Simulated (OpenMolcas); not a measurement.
# doublet NOF−: ROMP2/cc-pVTZ

Wanted: the energy of doublet NOF−. 

Program for the calculation: OpenMolcas 26.06.

## (1) Starting point

NOF−: 3 atoms, total charge -1, spin state doublet. SMILES of the parent species: `O=NF`. Geometry: relaxed at GFN2-xTB. That shape belongs to the parent species and isn't relaxed for this state.

Bond lengths: O1–N2 1.139 Å, N2–F3 1.492 Å. Angles: O1–N2–F3 111.3°.

## (2) The energy at ROMP2/cc-pVTZ

The input, job.inp:

```
&GATEWAY
 BASLIB
 $CurrDir
 COORD
 3
 bohr
 O      1.66530225     0.45933573     0.96725632
 N      0.27829997    -0.91016769     0.05497213
 F     -1.94362111     0.45085086    -1.02224735
 BASIS
 cc-pVTZ
 GROUP
 NoSym

&SEWARD

&SCF
 UHF
 CHARGE
 -1
 SPIN
 2
 PRORBITALS
 0

&RASSCF
 FILEORB
 $Project.UnaOrb
 SPIN
 2
 NACTEL
 1 0 0
 INACTIVE
 12
 RAS2
 1
 OUTORBITALS
 Canonical
 ORBLISTING
 Nothing

&CASPT2
 IPEA
 0.0
 FROZEN
 3
```

The basis set cc-pVTZ is read from a file made from the Basis Set Exchange's data (not shown).

Launch:

```console
$ export MOLCAS_MEM=1860
$ pymolcas job.inp > job.log
```

The program printed:

```text
--- Start Module: gateway ---
[...]
--- Stop Module: gateway /rc=_RC_ALL_IS_WELL_ ---
[...]
      Basis functions           90
[...]
       Convergence after  19 Iterations
[...]
::    Total SCF energy                               -228.7128242695
[...]
      Total spin, S                                     0.5076192688
[...]
--- Start Module: rasscf ---
[...]
      Number of active orbitals                  1
[...]
      Spin quantum number                      0.5
[...]
      Active orbitals                            1
[...]
      Number of CSFs                             1
[...]
      Number of root(s) required                 1
[...]
      Convergence after 10 iterations
[...]
      printout of CI-coefficients larger than  0.05 for root  1
      energy=    -228.705084
      conf/sym  1     Coeff  Weight
             1  u   1.00000 1.00000
      Natural orbitals and occupation numbers for root  1
      sym 1:   1.000000
      ************************************************************************************************************************
      *                                                    Final results                                                     *
[...]
::    RASSCF root number  1 Total energy:   -228.70508367
[...]
      Total electronic charge=   25.000000
      Total            charge=   -1.000000
[...]
      Dipole Moment (debye):
      Origin of the operator (angstrom)=   -0.0690    0.0342   -0.0343
                   X= -1.1713E-03               Y= -1.4584E-01               Z= -1.6408E-02           Total=  1.4676E-01
      Center of Charge (angstrom)
[...]
--- Stop Module: rasscf /rc=_RC_ALL_IS_WELL_ ---
[...]
--- Start Module: caspt2 ---
[...]
 ###    WARNING: User changed nr of frozen orbitals.                         ###
 ###############################################################################
[...]
      E2 (Variational):          -0.6970108237
      Total energy:            -229.4020944978
[...]
      Reference weight:           0.85716
[...]
::    CASPT2 Root  1     Total energy:   -229.40209450
[...]
--- Stop Module: caspt2 /rc=_RC_ALL_IS_WELL_ ---
[...]
```

Wall time 15 s (1 thread of Arm Neoverse V1, shared host); peak memory 0.49 GiB.

## (3) Outcome

Level: ROMP2/cc-pVTZ, 3 core orbitals frozen.

| quantity | value |
| --- | --- |
| total energy | -229.40209 Eh |
